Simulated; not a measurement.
in.yaml

```yaml
crystal:
  periodic: [false, false, false]
  atoms:
    - {symbol: Mo, position_ang: [0.000000, 0.000000, 0.000000]}
    - {symbol: H, position_ang: [0.000000, 0.000000, 1.688800]}
basis:
  gaussian: {orbitals: def2-TZVPP}
total_charge: 1
magnetization: {spin_polarized: true, initial_magnetization: 2}
correlation: {method: ccsdt_q, electrons: outside_noble_gas}
```

```sh
$ dft run in.yaml --threads 1 --pin off --events-out ev --progress --plain --max-ram 2393MiB
```

(1) Roughly how long does this take on 1 thread of Intel Xeon Platinum 8259CL, shared host, and how much host memory?

```
825 factors; integrals over basis functions are off by at most 2.1e-7 eV
mean field evaluation 1: about -1840.4423 eV, gradient 1.8e1 eV
mean field evaluation 2: about -1840.4426 eV, gradient 1.8e1 eV
mean field evaluation 4: about -1841.7615 eV, gradient 2.0e0 eV
mean field evaluation 8: about -1841.6803 eV, gradient 9.1e-1 eV
mean field evaluation 16: about -1843.8156 eV, gradient 1.4e-1 eV
mean field evaluation 32: about -1845.0463 eV, gradient 1.8e-7 eV
mean field evaluation 64: about -1841.6887 eV, gradient 2.3e-6 eV
mean field evaluation 96: about -1843.8158 eV, gradient 1.2e-6 eV
mean field evaluation 128: about -1839.1626 eV, gradient 2.4e1 eV
mean field evaluation 160: about -1844.9855 eV, gradient 2.5e0 eV
...
cycle  38  -4.50834844 eV  change   -1.9e-9 eV  update   3.3e-7
cycle  39  -4.50834830 eV  change    1.4e-7 eV  update   2.7e-7
cycle  40  -4.50834832 eV  change   -1.9e-8 eV  update   2.4e-7
cycle  41  -4.50834830 eV  change    1.5e-8 eV  update   2.4e-7
cycle   1  -4.50834829 eV  update   3.2e-7
cycle   2  -4.50834835 eV  change   -5.8e-8 eV  update   2.3e-7
cycle   3  -4.50834850 eV  change   -1.5e-7 eV  update   1.8e-7
cycle   4  -4.50834870 eV  change   -2.0e-7 eV  update   1.3e-7
cycle   5  -4.50834890 eV  change   -2.0e-7 eV  update   9.2e-8
cycle   6  -4.50834900 eV  change   -9.8e-8 eV  update   6.6e-8
perturbative correction -0.04533391 eV, -0.0016659904 hartree
WARN: in the space of 9 natural orbitals, full CI finds another state of this spin 0.311 eV below this run's state, or below the method's energy where it doesn't find this run's state
WARN: the results are in doubt because among natural orbitals full CI differs from the method by +2.394 eV
Total energy: -1849.26254975 eV, -67.9591452281 hartree
In doubt: among natural orbitals full CI differs from the method by +2.394 eV
```

## Answers

(1) 3 min wall and 0.61 GiB.
